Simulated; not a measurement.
Reactions of C3H4S (`C=C1CS1`).

Gas-phase electronic energies from the program, PBE0-D4/def2-TZVP geometries. CBS: MP2 limit from def2 TZ/QZ plus the TZ coupled-cluster correction, frozen cores. This one scheme is used for every species, atoms too. Functionals use def2-TZVPP. B3LYP here is the variant with VWN-RPA as its local correlation; programs differ in this. Open shells (•) are unrestricted, without spin–orbit coupling. Spin–orbit coupling would lower the free atoms: a little for C, S. One conformer a species, not always the lowest.

| reaction | MP2/CBS(def2) (kcal/mol) | B3LYP-D4 (kcal/mol) |
| --- | --- | --- |
| `C=C1CS1` → `C=CC=S` | -6.2 | -10.0 |
| `C=C1CS1` → `CC1=CS1` | 19.2 | 21.0 |
| `C=C1CS1` → `CC#CS` | 5.3 | 5.2 |
| `C=C1CS1` → `C#CCS` | 11.0 | 12.1 |
| `C=C1CS1` → `C=C=CS` | 11.1 | 5.1 |
| `C=C1CS1` → `CC=C=S` | -4.5 | -8.4 |
| `C=C1CS1` → `C#CSC` | 9.7 | 10.6 |
| `C=C1CS1` → 3 C• + 4 H• + S• | 785.2 | 769.5 |
| `C=C1CS1` → `SC1=CC1` | 24.6 | 24.8 |

Problem. Give the CCSD(T)/CBS values in the same order. (An estimate is asked.)

Solution. The program gave: -9.1, 19.6, 5.4, 10.3, 7.7, -5.8, 10.0, 767.1, 24.7 kcal/mol.

Largest T1 diagnostic: 0.016, for `C=CC=S`.

Wall times of runs on species here (8 atoms): PBE0-D4/def2-TZVPP single point (9 runs), 1.7 to 5 s each; PBE0-D4/def2-TZVP vibrational analysis (9 runs), 62 s to 2.6 min each. They ran on 2 threads of various AMD EPYC, Arm Neoverse and Intel Xeon processors. The hosts were shared, so the times are rough. The program was a development build.
